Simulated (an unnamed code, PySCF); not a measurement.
Noncovalent pair: H2O (SMILES O) (first 3 atoms) with CH4O (SMILES CO); geometry from B3LYP-D3(BJ)/def2-TZVP.
(charge 0, multiplicity 1):
```xyz
9

O     -0.11369     0.04846    -0.30979
H      0.66020    -0.16211    -0.84044
H      0.09777    -0.25651     0.58884
C      0.22167     0.75873     3.04883
O      0.35464    -0.53058     2.44590
H     -0.76591     1.18993     2.86555
H      0.97025     1.39731     2.58489
H      0.40951     0.71500     4.12502
H     -0.31142    -1.12003     2.81455
```

Monomers are frozen at their geometry in the pair; levels with a basis set take the counterpoise correction. Rows marked so take none.

Cores are frozen in the correlated methods. CBS(a, b) extrapolates the correlation energy as X⁻³ and adds the Hartree–Fock energy of set b. Rows in 6-31G* carry no dispersion term and start afresh at each structure (6-31G* with six Cartesian d functions).

Programs: unnamed code; PySCF for 6-31G* rows, the dispersion terms.

| level | interaction energy (kJ/mol) |
|---|---|
| SVWN5/def2-TZVPPD | -36.7 |
| PBE/def2-TZVPPD | -22.2 |
| BLYP/def2-TZVPPD | -17.6 |
| revPBE/def2-TZVPPD | -14.4 |
| B3LYP/6-31G* (no counterpoise) | -30.8 |
| PBE0-D3(BJ)/def2-TZVPPD | -24.9 |
| BHLYP-D4/def2-TZVPPD | -25.4 |
| B2PLYP-D3(BJ)/def2-TZVPPD | ___ |
| MP2/CBS(aug-cc-pVTZ, aug-cc-pVQZ) | ___ |

Task: Complete the blanks.

Result: 
- B2PLYP-D3(BJ)/def2-TZVPPD, interaction energy (kJ/mol): -23.7
- MP2/CBS(aug-cc-pVTZ, aug-cc-pVQZ), interaction energy (kJ/mol): -24.3
